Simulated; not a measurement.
The gradient vanishes at this geometry of C2H3F (point group Cs).

```xyz
6

C      0.9869    -0.3118    -0.4884
C     -0.4246    -0.0558    -0.0813
F      1.7508     0.2928     0.4317
H     -1.1298    -0.5165    -0.7808
H     -0.5965     1.0358    -0.0232
H     -0.5868    -0.4445     0.9420
```
Charge 0, spin multiplicity 1.

A frequency calculation with PBE/def2-TZVP, restricted follows. What does it show?

First-order saddle, 208i cm⁻¹. Harmonic wavenumbers (cm⁻¹): 208i, 492, 685, 931, 992, 1138, 1258, 1389, 1396, 2925, 2985, 3091. The lowest imaginary mode moves mainly H5, H6, H4. Stepping along it and relaxing lowers the energy by 0.87 kcal/mol: the bonds are kept (that point against this one: another conformation, F–C–C–H torsions 4/119/131° against 58/180°), and the point group is then C1 (minimum). Another start of this set ends 53.9 kcal/mol lower than the final point (C=CF; Cs). The multiplicity was held at 1; other spin states were not compared, and one may lie lower.
